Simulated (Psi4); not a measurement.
# TPSSh/aug-cc-pVDZ run of SOF2 (thionyl fluoride), part 2 of 2

Psi4 1.11. Earlier steps stand in the parts before.

## 3. The doublet cation, same level

Contents of input.json:

```json
{
 "schema_name": "qcschema_input",
 "schema_version": 1,
 "molecule": {
  "schema_name": "qcschema_molecule",
  "schema_version": 2,
  "symbols": ["O", "S", "F", "F"],
  "geometry": [1.76198064, 0.12585576, -1.92336325, -0.28591556, -0.80540127, -0.46430571, -2.12480805, 1.51971775, 0.00075589, 0.64874298, -0.84017224, 2.38691307],
  "molecular_charge": 1,
  "molecular_multiplicity": 2,
  "fix_symmetry": "c1",
  "fix_com": true,
  "fix_orientation": true
 },
 "driver": "energy",
 "model": {
  "method": "tpssh",
  "basis": "aug-cc-pVDZ"
 },
 "keywords": {
  "reference": "uks",
  "puream": true,
  "e_convergence": 1e-09,
  "d_convergence": 1e-08,
  "scf_type": "pk",
  "dft_radial_points": 99,
  "dft_spherical_points": 590,
  "maxiter": 100,
  "scf_properties": ["LOWDIN_CHARGES", "QUADRUPOLE", "MAYER_INDICES"]
 }
}
```

Command:

```console
$ psi4 --qcschema input.json -n 1 --memory 1600MB
```

stdout:

```text
Psi4 1.11 release

   => Loading Basis Set <=

    Name: AUG-CC-PVDZ
    Role: ORBITAL
    Keyword: BASIS

         ---------------------------------------------------------
                                   SCF
                              UKS Reference
                        1 Threads,   1525 MiB Core
         ---------------------------------------------------------

  ==> Geometry <==

    Molecular point group: c1
    Full point group: C1

    Geometry (in Bohr), charge = 1, multiplicity = 2:

       Center              X                  Y                   Z               Mass
    ------------   -----------------  -----------------  -----------------  -----------------
         O            1.761980640000     0.125855760000    -1.923363250000    15.994914619570
         S           -0.285915560000    -0.805401270000    -0.464305710000    31.972071174400
         F           -2.124808050000     1.519717750000     0.000755890000    18.998403162730
         F            0.648742980000    -0.840172240000     2.386913070000    18.998403162730

  Running in c1 symmetry.

  Rotational constants: A =      0.28224  B =      0.27543  C =      0.16475 [cm^-1]
  Rotational constants: A =   8461.39063  B =   8257.24974  C =   4939.14224 [MHz]
  Nuclear repulsion =  193.929517276310008

  Charge       = 1
  Multiplicity = 2
  Electrons    = 41
  Nalpha       = 21
  Nbeta        = 20

  ==> Algorithm <==

  SCF Algorithm Type is PK.
  DIIS enabled.
  MOM disabled.
  Fractional occupation disabled.
  Guess Type is SAD.
  Energy threshold   = 1.00e-09
  Density threshold  = 1.00e-08
  Integral threshold = 1.00e-12

  ==> Primary Basis <==

  Basis Set: AUG-CC-PVDZ
    Blend: AUG-CC-PVDZ
    Number of shells: 38
    Number of basis functions: 96
    Number of Cartesian functions: 104
    Spherical Harmonics?: true
    Max angular momentum: 2

  ==> DFT Potential <==

   => LibXC <=

    Version 7.1.2

   => Composite Functional: TPSSH <=

    TPSSh Hyb-GGA Exchange-Correlation Functional

    Deriv               =              1
    GGA                 =           TRUE
    Meta                =           TRUE

    Exchange Hybrid     =           TRUE
    MP2 Hybrid          =          FALSE

   => Exchange Functionals <=

    0.9000   Tao, Perdew, Staroverov & Scuseria

   => Exact (HF) Exchange <=

    0.1000               HF

   => Correlation Functionals <=

    1.0000   Tao, Perdew, Staroverov & Scuseria

   => LibXC Density Thresholds  <==

    XC_HYB_MGGA_XC_TPSSH:  1.00E-15

   => Molecular Quadrature <=

    Radial Scheme          =       TREUTLER
    Pruning Scheme         =           NONE
    Nuclear Scheme         =       TREUTLER

    Blocking Scheme        =         OCTREE
    BS radius alpha        =              1
    Pruning alpha          =              1
    Radial Points          =             99
    Spherical Points       =            590
    Total Points           =         227966
    Total Blocks           =           1738
    Max Points             =            256
    Max Functions          =             96
    Weights Tolerance      =       1.00E-15

  ==> Integral Setup <==

  Using in-core PK algorithm.
   Calculation information:
      Number of atoms:                   4
      Number of AO shells:              38
      Number of primitives:            128
      Number of atomic orbitals:       104
      Number of basis functions:        96

      Integral cutoff                 1.00e-12
      Number of threads:                 1

  Performing in-core PK
  Using 21682992 doubles for integral storage.
  We computed 274266 shell quartets total.
  Whereas there are 274911 unique shell quartets.

  ==> DiskJK: Disk-Based J/K Matrices <==

    J tasked:                  Yes
    K tasked:                  Yes
    wK tasked:                  No
    Memory [MiB]:              648
    Schwarz Cutoff:          1E-12

  Cached 33.4% of DFT collocation blocks in 0.468 [GiB].

  Minimum eigenvalue in the overlap matrix is 2.0790996335E-03.
  Reciprocal condition number of the overlap matrix is 3.4396388788E-04.
    Using symmetric orthogonalization.

  ==> Pre-Iterations <==

  SCF Guess: Superposition of Atomic Densities via on-the-fly atomic UHF (no occupation information).

   -------------------------
    Irrep   Nso     Nmo
   -------------------------
     A         96      96
   -------------------------
    Total      96      96
   -------------------------

  ==> Iterations <==

                        Total Energy        Delta E     RMS |[F,P]|

   @UKS iter SAD:  -673.18707645278664   -6.73187e+02   0.00000e+00
   @UKS iter   1:  -672.39459921398452    7.92477e-01   8.10568e-03 ADIIS/DIIS
   @UKS iter   2:  -670.23009579991526    2.16450e+00   2.29153e-02 ADIIS/DIIS
   @UKS iter   3:  -672.56605690837728   -2.33596e+00   5.04053e-03 ADIIS/DIIS
   @UKS iter   4:  -672.61747185938543   -5.14150e-02   3.33893e-03 ADIIS/DIIS
   @UKS iter   5:  -672.65484088735445   -3.73690e-02   6.62338e-04 ADIIS/DIIS
   @UKS iter   6:  -672.65659321053647   -1.75232e-03   2.88950e-04 ADIIS/DIIS
   @UKS iter   7:  -672.65699042619951   -3.97216e-04   7.33971e-05 DIIS
   @UKS iter   8:  -672.65702499294230   -3.45667e-05   2.17297e-05 DIIS
   @UKS iter   9:  -672.65702794500021   -2.95206e-06   8.79619e-06 DIIS
   @UKS iter  10:  -672.65702834162414   -3.96624e-07   4.15056e-06 DIIS
   @UKS iter  11:  -672.65702840039194   -5.87678e-08   1.62868e-06 DIIS
   @UKS iter  12:  -672.65702841185930   -1.14674e-08   2.11527e-07 DIIS
   @UKS iter  13:  -672.65702841221446   -3.55158e-10   9.26552e-08 DIIS
   @UKS iter  14:  -672.65702841227778   -6.33236e-11   2.66700e-08 DIIS
   @UKS iter  15:  -672.65702841228210   -4.32010e-12   4.77665e-09 DIIS
  Energy and wave function converged.

  ==> Post-Iterations <==

   Electrons on quadrature grid:
      Nalpha   =   20.9999991562 ; deviation = -8.438e-07
      Nbeta    =   19.9999990910 ; deviation = -9.090e-07
      Ntotal   =   40.9999982472 ; deviation = -1.753e-06

   @Spin Contamination Metric:   9.025672962E-03
   @S^2 Expected:                7.500000000E-01
   @S^2 Observed:                7.590256730E-01
   @S   Expected:                5.000000000E-01
   @S   Observed:                5.000000000E-01

    Orbital Energies [Eh]
    ---------------------

    Alpha Occupied:

       1A    -89.333037     2A    -24.986565     3A    -24.986555
       4A    -19.502382     5A     -8.438850     6A     -6.389209
       7A     -6.389102     8A     -6.384749     9A     -1.584496
      10A     -1.519314    11A     -1.445323    12A     -1.027865
      13A     -0.880822    14A     -0.865020    15A     -0.832505
      16A     -0.766081    17A     -0.749596    18A     -0.717558
      19A     -0.717193    20A     -0.689204    21A     -0.674809

    Alpha Virtual:

      22A     -0.372285    23A     -0.325024    24A     -0.242644
      25A     -0.162871    26A     -0.117573    27A     -0.112716
      28A     -0.099026    29A     -0.036265    30A     -0.033711
      31A     -0.028172    32A     -0.023726    33A     -0.023702
      34A      0.026887    35A      0.045784    36A      0.063553
      37A      0.064990    38A      0.077099    39A      0.084806
      40A      0.084845    41A      0.127562    42A      0.148849
      43A      0.154195    44A      0.175181    45A      0.236117
      46A      0.335125    47A      0.430374    48A      0.485996
      49A      0.492596    50A      0.508243    51A      0.510441
      52A      0.583855    53A      0.614816    54A      0.634761
      55A      0.662129    56A      0.717708    57A      0.779005
      58A      0.800179    59A      0.804883    60A      0.827086
      61A      0.844637    62A      0.944070    63A      0.978975
      64A      1.046544    65A      1.050135    66A      1.059557
      67A      1.070107    68A      1.082475    69A      1.104496
      70A      1.163869    71A      1.181541    72A      1.222075
      73A      1.259726    74A      1.373355    75A      1.392025
      76A      1.569096    77A      1.672695    78A      1.677367
      79A      2.323855    80A      2.547607    81A      2.557958
      82A      2.858245    83A      2.870692    84A      2.933945
      85A      2.976265    86A      3.136793    87A      4.066923
      88A      4.118539    89A      4.131013    90A      4.170762
      91A      4.190970    92A      4.222615    93A      4.261620
      94A      4.264036    95A      4.317815    96A      4.434075

    Beta Occupied:

       1A    -89.331642     2A    -24.982335     3A    -24.982324
       4A    -19.486071     5A     -8.437305     6A     -6.388450
       7A     -6.388374     8A     -6.381083     9A     -1.574505
      10A     -1.509307    11A     -1.416066    12A     -1.005129
      13A     -0.868033    14A     -0.836854    15A     -0.816032
      16A     -0.751316    17A     -0.738947    18A     -0.713906
      19A     -0.690279    20A     -0.679647

    Beta Virtual:

      21A     -0.573869    22A     -0.357727    23A     -0.302465
      24A     -0.230003    25A     -0.157741    26A     -0.113837
      27A     -0.111784    28A     -0.095754    29A     -0.032459
      30A     -0.026149    31A     -0.025021    32A     -0.022480
      33A     -0.020475    34A      0.029561    35A      0.049150
      36A      0.065578    37A      0.071847    38A      0.084577
      39A      0.085857    40A      0.090546    41A      0.135579
      42A      0.153886    43A      0.157029    44A      0.178851
      45A      0.241959    46A      0.350082    47A      0.433470
      48A      0.491472    49A      0.497188    50A      0.514881
      51A      0.527075    52A      0.586454    53A      0.624122
      54A      0.642307    55A      0.674784    56A      0.727427
      57A      0.794807    58A      0.804630    59A      0.822376
      60A      0.831112    61A      0.856234    62A      0.945614
      63A      0.992239    64A      1.056385    65A      1.058962
      66A      1.063144    67A      1.080188    68A      1.094643
      69A      1.109753    70A      1.171549    71A      1.190559
      72A      1.232605    73A      1.266176    74A      1.379722
      75A      1.397342    76A      1.579354    77A      1.678196
      78A      1.683695    79A      2.342688    80A      2.554757
      81A      2.565047    82A      2.907852    83A      2.914453
      84A      2.975513    85A      2.988964    86A      3.159399
      87A      4.073513    88A      4.121750    89A      4.138651
      90A      4.174274    91A      4.200742    92A      4.235066
      93A      4.273608    94A      4.274070    95A      4.326257
      96A      4.440517

    Final Occupation by Irrep:
              A
    DOCC [    20 ]
    SOCC [     1 ]
    NA   [    21 ]
    NB   [    20 ]

  @UKS Final Energy:  -672.65702841228210

   => Energetics <=

    Nuclear Repulsion Energy =            193.9295172763100084
    One-Electron Energy =               -1302.5161475540446645
    Two-Electron Energy =                 485.4771004092613680
    DFT Exchange-Correlation Energy =     -49.5474985438087003
    Empirical Dispersion Energy =           0.0000000000000000
    VV10 Nonlocal Energy =                  0.0000000000000000
    Total Energy =                       -672.6570284122821022

  UHF NO Occupations:
  HONO-2 :   19  A 1.9996087
  HONO-1 :   20  A 1.9964794
  HONO-0 :   21  A 1.0000000
  LUNO+0 :   22  A 0.0035206
  LUNO+1 :   23  A 0.0003913
  LUNO+2 :   24  A 0.0002663
  LUNO+3 :   25  A 0.0002249

Computation Completed

Properties will be evaluated at   0.000000,   0.000000,   0.000000 [a0]

Properties computed using the SCF density matrix

 Multipole Moments:

 ------------------------------------------------------------------------------------
     Multipole            Electronic (a.u.)      Nuclear  (a.u.)        Total (a.u.)
 ------------------------------------------------------------------------------------

 L = 1.  Multiply by 2.5417464519 to convert [e a0] to [Debye]
 Dipole X            :          3.4826072           -3.7633895           -0.2807823
 Dipole Y            :          5.0000148           -5.7636646           -0.7636498
 Dipole Z            :          0.8977320           -1.3267767           -0.4290447
 Magnitude           :                                                    0.9198256

 L = 2.  Multiply by 1.3450342976 to convert [e a0^2] to [Debye ang]
 Quadrupole XX       :        -87.4964032           70.5656599          -16.9307434
 Quadrupole XY       :         28.8373715          -28.5090078            0.3283637
 Quadrupole XZ       :         11.2438785          -11.0654121            0.1784665
 Quadrupole YY       :        -53.9116393           37.6443396          -16.2672997
 Quadrupole YZ       :         14.3909069          -13.9917165            0.3991905
 Quadrupole ZZ       :       -101.1894744           84.3200774          -16.8693970
 Traceless XX        :         -6.6305643            6.3889676           -0.2415967
 Traceless YY        :         26.9541997          -26.5323527            0.4218470
 Traceless ZZ        :        -20.3236354           20.1433851           -0.1802503

 ------------------------------------------------------------------------------------
  Lowdin Charges: (a.u.)
   Center  Symbol    Alpha    Beta     Spin     Total
       1     O     4.30727  3.78228  0.52499 -0.08954
       2     S     7.50750  7.25991  0.24759  1.23259
       3     F     4.59261  4.47891  0.11370 -0.07152
       4     F     4.59262  4.47891  0.11371 -0.07153

  Total alpha = 21.00000, Total beta = 20.00000, Total charge =  1.00000

  Mayer Bond Indices:

  Total Bond Index:
  Irrep: 1 Size: 4 x 4

                 1                   2                   3                   4

    1     0.00000000000000     1.59272090311906     0.11545288566037     0.11543437699756
    2     1.59272090311906     0.00000000000000     0.82382356987945     0.82382376447769
    3     0.11545288566037     0.82382356987945     0.00000000000000     0.00541650588463
    4     0.11543437699756     0.82382376447769     0.00541650588463     0.00000000000000

  Alpha Contribution:
  Irrep: 1 Size: 4 x 4

                 1                   2                   3                   4

    1     0.00000000000000     0.69313508289356     0.03536740946623     0.03535905347126
    2     0.69313508289356     0.00000000000000     0.38814686366966     0.38814275861223
    3     0.03536740946623     0.38814686366966     0.00000000000000    -0.00434382951377
    4     0.03535905347126     0.38814275861223    -0.00434382951377     0.00000000000000

  Beta Contribution:
  Irrep: 1 Size: 4 x 4

                 1                   2                   3                   4

    1     0.00000000000000     0.89958582022551     0.08008547619414     0.08007532352630
    2     0.89958582022551     0.00000000000000     0.43567670620978     0.43568100586546
    3     0.08008547619414     0.43567670620978     0.00000000000000     0.00976033539840
    4     0.08007532352630     0.43568100586546     0.00976033539840     0.00000000000000

  Atomic Valences:

 #  #
 Irrep: 1
      1:    1.823608165776998
      2:    3.240368237476199
      3:    0.944692961424456
      4:    0.944674647359884

	total time  =         76 seconds =       1.27 minutes

    Psi4 run time: 0:01:16.17
```

The result, in JSON:

```text
{
 "driver": "energy",
 "model": {
  "method": "tpssh",
  "basis": "aug-cc-pVDZ"
 },
 "success": true,
 "return_result": -672.6570284122821,
 "properties": {
  "calcinfo_nbasis": 96,
  "calcinfo_nmo": 96,
  "calcinfo_nalpha": 21,
  "calcinfo_nbeta": 20,
  "calcinfo_natom": 4,
  "nuclear_repulsion_energy": 193.92951727631,
  "return_energy": -672.6570284122821,
  "scf_one_electron_energy": -1302.5161475540447,
  "scf_two_electron_energy": 485.47710040926137,
  "scf_xc_energy": -49.5474985438087,
  "scf_dipole_moment": [-0.2807822606843686, -0.7636498291480835, -0.42904472687103135],
  "scf_total_energy": -672.6570284122821,
  "scf_iterations": 15
 }
}
```

Wall time 78 s (1 thread of Intel Xeon Platinum 8259CL at 2.50GHz (Skylake/Cascade Lake), shared host); peak memory 0.94 GiB.

## 4. Outcome

The summary covers parts 1 to 2.

At TPSSh/aug-cc-pVDZ:

| quantity | value |
| --- | --- |
| singlet SOF2: total energy | -673.10679 Eh |
| singlet SOF2: dipole moment | 1.62 D |
| singlet SOF2: HOMO energy | -8.87 eV |
| singlet SOF2: LUMO energy | -1.81 eV |
| singlet SOF2: HOMO–LUMO gap | 7.06 eV |
| doublet cation: total energy | -672.65703 Eh |
| doublet cation: HOMO energy (highest over α and β) | -18.36 eV |
| doublet cation: LUMO energy (lowest over α and β) | -15.62 eV |
| doublet cation: ⟨S²⟩ | 0.759 |
| vertical ionisation energy (to the doublet cation) | 12.239 eV |

Removing an electron at fixed nuclei costs 12.24 eV (282 kcal/mol). −ε(HOMO) before ionisation, 8.87 eV, is 3.37 eV below this ionisation energy.
